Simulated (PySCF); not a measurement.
# N2H (SMILES [N]=N): UB3LYP/STO-3G

Aim: the vertical doublet–quartet gap of N2H at UB3LYP/STO-3G, from 2 runs. Input form: a Python script.

The calculation is run with PySCF 2.14.0.

9 further runs of the same task are left out: 9 set aside as unsound or not needed.

### 1 Starting point

N2H has 3 atoms, charge 0, and is taken as a doublet. As SMILES, `[N]=N`. The shape is that of a PBE0-D4/def2-TZVP optimisation.

Bond lengths: N1–N2 1.165 Å, N2–H3 1.057 Å. Angles: N1–N2–H3 117.5°.

### 2 A single-point energy at UB3LYP/STO-3G

geometry.xyz reads:

```xyz
3
HN2
N      0.710530    -0.606720     0.326180
N     -0.268660    -0.217710    -0.170100
H     -0.441870     0.824430    -0.156080
```

run.py reads:

```python
from pyscf import gto, dft

mol = gto.Mole()
mol.atom = 'geometry.xyz'
mol.basis = 'sto-3g'
mol.max_memory = 1860
mol.verbose = 3
mol.spin = 1
mol.build()

mf = dft.UKS(mol, xc='b3lyp')
mf.grids.level = 5
mf.conv_tol = 1e-10
mf.kernel()
if not mf.converged:
    mf = mf.newton().run(mf.mo_coeff, mf.mo_occ)

e_final = mf.e_tot
print('E = %.10f Eh' % e_final)
```

Run with:

```bash
$ OMP_NUM_THREADS=1 python run.py
```

Standard output:

```text
WARN: HOMO -0.079715332329607 >= LUMO -0.0797153323296073

converged SCF energy = -108.546808102143  <S^2> = 0.75306973  2S+1 = 2.0030674
E = -108.5468081021 Eh
```

It took 3.3 s on 1 thread of AMD EPYC 7R43 (Zen 3), shared host; peak memory 0.17 GiB.

### 3 The quartet at the same level

job.py reads:

```python
from pyscf import gto, dft

mol = gto.M(
    atom='''
N      1.342707    -1.146535     0.616391
N     -0.507694    -0.411412    -0.321442
H     -0.835013     1.557947    -0.294948
''',
    max_memory=1860,
    spin=3,
    verbose=3,
    basis='sto-3g',
    charge=0,
    unit='bohr',
)

mf = dft.UKS(mol, xc='b3lyp')
mf.conv_tol = 1e-10
mf.grids.level = 5
mf.kernel()
if not mf.converged:
    mf = mf.newton().run(mf.mo_coeff, mf.mo_occ)

etot = mf.e_tot
print('E = %.10f Eh' % etot)
```

Run with:

```bash
$ OMP_NUM_THREADS=1 python job.py
```

Standard output:

```text
WARN: HOMO -0.00130149860797624 >= LUMO -0.345494299388702

WARN: HOMO -0.0417989831857677 >= LUMO -0.147612924125868

WARN: HOMO -0.0539972703158256 >= LUMO -0.162544912358342

WARN: HOMO -0.0606360035051843 >= LUMO -0.166734785117489

WARN: HOMO -0.05814356523646 >= LUMO -0.163954264858194

WARN: HOMO -0.058430709540632 >= LUMO -0.164158226530549

WARN: HOMO -0.0583902092304299 >= LUMO -0.164132974877634

WARN: HOMO -0.0583894237386533 >= LUMO -0.164134150647857

WARN: HOMO -0.0583877418259168 >= LUMO -0.164133100524501

WARN: HOMO -0.0583878999088123 >= LUMO -0.164133601638259

WARN: HOMO -0.0583879217816412 >= LUMO -0.164133644353967

converged SCF energy = -108.317334715228  <S^2> = 3.7506817  2S+1 = 4.0003409
E = -108.3173347152 Eh
```

Wall time 4.5 s (1 thread of AMD EPYC 7R43 (Zen 3), shared host); peak memory 0.16 GiB.

### 4 Results

Level: UB3LYP/STO-3G.

| quantity | value |
| --- | --- |
| doublet: total energy | -108.54681 Eh |
| doublet: dipole moment | 1.80 D |
| doublet: HOMO energy (highest over α and β) | -3.55 eV |
| doublet: LUMO energy (lowest over α and β) | 0.95 eV |
| doublet: ⟨S²⟩ | 0.753 |
| quartet: total energy | -108.31733 Eh |
| quartet: dipole moment | 1.03 D |
| quartet: HOMO energy (highest over α and β) | -1.59 eV |
| quartet: ⟨S²⟩ | 3.751 |
| vertical energy of the quartet above the doublet | 6.244 eV |

At this shape the quartet lies 6.24 eV (602 kJ/mol) above the doublet. In a minimal basis such a difference can be off by several eV, whatever the method. Mulliken charges (doublet) run from -0.16 on N2 to +0.20 on H3; they depend strongly on the basis. Mulliken charges (quartet) run from -0.16 on N2 to +0.20 on H3; they depend strongly on the basis.
